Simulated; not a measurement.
System: hcp Be. Method: r²SCAN (plane waves, PAW).

A perfect cell of 2 atoms has -186.6786 eV. A cell of 96 sites with one atom taken out, atoms relaxed at the host's volume, has -8865.9715 eV. Energies are extrapolated to zero smearing.

Defect cell: Numerical settings: plane-wave cutoff 500 eV, 4×4×3 k mesh (along the axes of the cell as run), Fermi–Dirac smearing 0.1 eV, cell of 96 sites, scalar-relativistic PAW data made under PBE.

Perfect cell: Numerical settings: plane-wave cutoff 500 eV, 16×16×9 k mesh (along the axes of the cell as run), Fermi–Dirac smearing 0.1 eV, scalar-relativistic PAW data made under PBE.

Q: Work out the vacancy formation energy.

A: E_f = E(95) − 95 × E_bulk per atom = -8865.9715 − 95 × (-186.6786/2) = 1.26 eV.

The cell is finite, so the vacancy feels its images.

Note: energies are extrapolated to zero smearing, and mesh and cell size move such values by some hundredths of an eV or more.
